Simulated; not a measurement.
Which isomer of C2HOS− gives these data?

These gas-phase data were calculated for one isomer of C2HOS− at BLYP-D3(BJ)/def2-SVPD (harmonic, unscaled wavenumbers; equilibrium rotational constants with average atomic masses):

| Property | Result |
| --- | --- |
| rotational constants | 51.72, 2.72, 2.63 GHz |
| all wavenumbers above 1500 cm⁻¹ | 2596, 1566 |

Candidates:

(1) `O=C=C[S-]`, a singlet
(2) `[O-]C=C=S`, a singlet

Q: Which structure fits?

A: Candidate (2). No mode falls between 1950 and 2350 cm⁻¹, where the C=C=X stretch of (1) would stand.

The same quantities for all candidates:

```
     rotational constants (GHz)  wavenumbers above 1500 cm⁻¹  E above the lowest, BLYP-D3(BJ)/def2-SVPD (kcal/mol)
(1)         33.02, 2.955, 2.712                   3000, 2053                                                   0.0
(2)           51.72, 2.72, 2.63                   2596, 1566                                                  18.9
```

Harmonic stretches to hydrogen usually lie a few per cent above observed fundamentals. Programs: an electronic-structure code.

Cost: 4 timed runs behind this (inputs of 5 atoms) needed 11 to 33 s of wall time each, on one thread of Intel Xeon 6975P-C (Granite Rapids). Launch command: `dft run input.yaml --threads 1 --pin off --max-ram 2610MiB --events-out events.jsonl --progress --plain --runs-dir runs`. The hosts were shared, and the program was a development build.
